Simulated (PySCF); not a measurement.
# wB97X-V/STO-3G run of PF3 (phosphorus trifluoride)

What is the energy change on altering one bond length of PF3 (phosphorus trifluoride) at wB97X-V/STO-3G? The job is set up through a Python script.

The calculation is run with PySCF 2.14.0.

13 further runs of the same task are left out: 4 that didn't finish, 9 set aside as unsound or not needed.

### 1 The system as given

The species is PF3 (4 atoms), meant as a singlet with charge 0. As SMILES, `FP(F)F`. The coordinates come from a PBE0-D4/def2-TZVP relaxation.

Bond lengths: F1–P2 1.572 Å, P2–F3 1.572 Å, P2–F4 1.572 Å. Angles: F1–P2–F3 97.6°, F1–P2–F4 97.6°, F3–P2–F4 97.6°.

### 2 The energy at wB97X-V/STO-3G

input.py reads:

```python
from pyscf import gto, dft

mol = gto.M(
    atom='F 0.834400 -0.663200 0.874500; P -0.297500 0.314600 0.392300; F -1.061900 -0.696500 -0.536900; F 0.525000 1.045200 -0.730000',
    charge=0,
    verbose=3,
    max_memory=1860,
    basis='sto-3g',
    spin=0,
)

mf = dft.RKS(mol)
mf.xc = 'wb97x-v'
mf.nlcgrids.level = 1
mf.conv_tol = 1e-10
mf.grids.level = 5
mf.kernel()
if not mf.converged:
    mf = mf.newton().run(mf.mo_coeff, mf.mo_occ)

energy = mf.e_tot
print('E = %.10f Eh' % energy)
```

Launch:

```
$ OMP_NUM_THREADS=1 python input.py
```

The program printed:

```text
converged SCF energy = -632.52729542732
E = -632.5272954273 Eh
```

Wall time 18 s (1 thread of Arm Neoverse V1, shared host); peak memory 0.22 GiB.

### 3 The distorted shape, same level

input.py reads:

```python
from pyscf import gto, dft

molecule = gto.Mole()
molecule.atom = 'F 1.739912 -1.445433 1.260256; P -0.297500 0.314600 0.392300; F -1.061900 -0.696500 -0.536900; F 0.525000 1.045200 -0.730000'
molecule.basis = 'sto-3g'
molecule.verbose = 3
molecule.charge = 0
molecule.max_memory = 1860
molecule.build()

mf = dft.RKS(molecule)
mf.xc = 'wb97x-v'
mf.conv_tol = 1e-10
mf.nlcgrids.level = 1
mf.grids.level = 5
mf.kernel()
if not mf.converged:
    mf = mf.newton().run(mf.mo_coeff, mf.mo_occ)

etot = mf.e_tot
print('E(%s) = %.9f' % ('WB97X-V', etot))
```

Launch:

```
$ OMP_NUM_THREADS=1 python input.py
```

The program printed:

```text
converged SCF energy = -632.332844966547
E(WB97X-V) = -632.332844967
```

It took 34 s on 1 thread of Arm Neoverse V1, shared host; peak memory 0.22 GiB.

### 4 Results

Level: wB97X-V/STO-3G.

| quantity | value |
| --- | --- |
| first shape: total energy | -632.52730 Eh |
| first shape: dipole moment | 0.73 D |
| first shape: HOMO energy | -6.20 eV |
| first shape: LUMO energy | 9.57 eV |
| first shape: HOMO–LUMO gap | 15.77 eV |
| distorted shape: total energy | -632.33284 Eh |
| distorted shape: dipole moment | 2.63 D |
| distorted shape: HOMO energy | -4.10 eV |
| distorted shape: LUMO energy | 2.28 eV |
| distorted shape: HOMO–LUMO gap | 6.37 eV |
| energy change with the F1–P2 bond stretched from 1.572 to 2.829 Å | 5.291 eV |

**Reading.** With the F1–P2 bond stretched from 1.572 to 2.829 Å the energy rises by 5.29 eV (122 kcal/mol). The first shape isn't relaxed at this level, so the change isn't measured from a minimum. A restricted reference can't describe the breaking bond well at this length. The minimal basis adds a large error of its own. Mulliken charges (first shape) run from -0.25 on F1 to +0.75 on P2.
